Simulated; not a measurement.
Input:
A basis named .json is the Basis Set Exchange file of that set.

Input:
```yaml
crystal:
  periodic: [false, false, false]
  atoms:
    - {symbol: B, position_ang: [-0.00527615, 0.68628422, -0.03815181]}
    - {symbol: Cl, position_ang: [1.53762474, -0.08886242, 0.01004358]}
    - {symbol: Cl, position_ang: [-1.53607293, -0.11298588, 0.00117754]}
basis:
  gaussian:
    orbitals: cc-pV_Q+d_Z.json
magnetization: {spin_polarized: true, initial_magnetization: 1}
correlation: {method: ccsd_t, electrons: outside_noble_gas}
```

**Question.** What final total energy does it print?

**Answer.** -944.30832 Eh (CCSD(T)/cc-pV(Q+d)Z). The basis has 183 functions.

It need not be the lowest isomer of its formula.
